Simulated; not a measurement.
# Structure relaxation of Ni3P

All numbers below come from an electronic-structure code, DFT r2SCAN, scalar-relativistic, plane waves, PAW. Cutoff 500 eV, Γ-centred k mesh, Gaussian smearing, no spin polarisation in the final step.

The start puts Ni3P on the A15 structure type (Pm-3n, No. 223), with P in place of Si, Ni in place of Cr, at a guessed volume.

```yaml
crystal:
  lattice:
    - [4.47282, 0.00000, 0.00000]
    - [0.00000, 4.47282, 0.00000]
    - [0.00000, 0.00000, 4.47282]
  atoms:
    - { symbol: Ni, position: [0.00000, 0.50000, 0.25000] }
    - { symbol: Ni, position: [0.00000, 0.50000, 0.75000] }
    - { symbol: Ni, position: [0.25000, 0.00000, 0.50000] }
    - { symbol: Ni, position: [0.75000, 0.00000, 0.50000] }
    - { symbol: Ni, position: [0.50000, 0.75000, 0.00000] }
    - { symbol: Ni, position: [0.50000, 0.25000, 0.00000] }
    - { symbol: P, position: [0.00000, 0.00000, 0.00000] }
    - { symbol: P, position: [0.50000, 0.50000, 0.50000] }
```

Cell and atoms relax at zero pressure; the relaxation can't lower the symmetry of the start. After a coarse first stage the cell is made exact in the group found at 0.06 Å.

Formation energies are uncorrected and refer to the elements' standard structures at the same level.

Which crystal results?

It keeps Pm-3n (No. 223). The result has the A15 structure. Conventional cell: a = 4.378 Å. Ni has 2 Ni at 2.19 Å, 4 P at 2.45 Å and 8 Ni at 2.68 Å; P is coordinated by 12 Ni at 2.45 Å.

Space group Pm-3n (No. 223). a = 4.378 Å, b = 4.378 Å, c = 4.378 Å, α = 90.00°, β = 90.00°, γ = 90.00°
```
atom site symmetry x y z
  Ni    6c     -4m.2  0.0000  0.5000  0.2500
   P    2a m-3.  0.0000  0.0000  0.0000
```

What are its volume, energy, density and gap?

The volume per atom is 10.49 Å³. The density is 8.19 g/cm³, the energy over the elements is -0.15 eV/atom and the gap on the 8×8×8 mesh is 0 eV (a metal).

The final run used a 8×8×8 mesh on its 8-atom cell and 0.10 eV smearing. The k mesh leaves about 4 meV/atom of noise in metals. A structure relaxed within its symmetry needn't be a true minimum.

Cost: 3 runs of about 4.1 core-minutes in all, on Arm Neoverse V2 (shared hosts).